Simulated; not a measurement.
Job for the program: R-wB97M-V/def2-TZVPP on C2H7N (SMILES CNC), a point of a torsion scan.

Input:
```yaml
crystal:
  periodic: [false, false, false]
  atoms:
    - {symbol: C, position_ang: [1.26468354, 0.15784158, 0.02054675]}
    - {symbol: N, position_ang: [-0.07215966, -0.05521567, -0.50926816]}
    - {symbol: C, position_ang: [-0.56238246, -1.39639713, -0.26783124]}
    - {symbol: H, position_ang: [1.87357184, -0.75672564, 0.02171343]}
    - {symbol: H, position_ang: [1.17546279, 0.48424262, 1.06037083]}
    - {symbol: H, position_ang: [1.77626852, 0.93592520, -0.53972425]}
    - {symbol: H, position_ang: [-0.06853973, 0.11078646, -1.51200229]}
    - {symbol: H, position_ang: [0.08945910, -2.18308810, -0.67919105]}
    - {symbol: H, position_ang: [-1.55385914, -1.49649365, -0.70597920]}
    - {symbol: H, position_ang: [-0.64214149, -1.54962463, 0.80912332]}
basis:
  gaussian:
    orbitals: def2-TZVPP
hamiltonian:
  xc: {name: wB97M-V}
scf: {lower_state_search: off}
```

The log:

```
WARN dft: RAYON_NUM_THREADS=1 ignored (pool sized by the plan → 1); use --threads N
Functional definition: wB97M-V
these checks for a lower state are left out or cut short: stability, starts, cluster_reference, orbital_swaps, neighbouring_geometries, increment
integrals: 0.10 GiB planned
928 factors; their error is unknown
integrals: 0.13 GiB planned
255 factors; integrals over basis functions are off by at most 1.1e-5 eV
mean field: 1.00 GiB planned
mean field evaluation 1: about -3672.8853 eV, gradient 4.5e1 eV
mean field evaluation 2: about -3674.1880 eV, gradient 3.8e1 eV
mean field evaluation 4: about -3677.1913 eV, gradient 1.5e0 eV
mean field evaluation 8: about -3677.2049 eV, gradient 4.5e-2 eV
mean field evaluation 16: about -3677.1866 eV, gradient 6.6e-5 eV
mean field -3677.18657922 eV, -135.1341142998 hartree, gradient 4.7e-6 eV, S^2 0.000000; 0 other end points of the search recorded, 0 dependent functions left out
reference -3677.18662230 eV, -135.1341158827 hartree; 13, 13 occupied and 178, 178 virtual orbitals, 928 factors
Total energy: -3677.18662230 eV, -135.1341158827 hartree
Checks for a lower state left out: stability, starts, cluster_reference, orbital_swaps, neighbouring_geometries, increment
```

The run converged.

Cost: roughly 6 core-seconds.
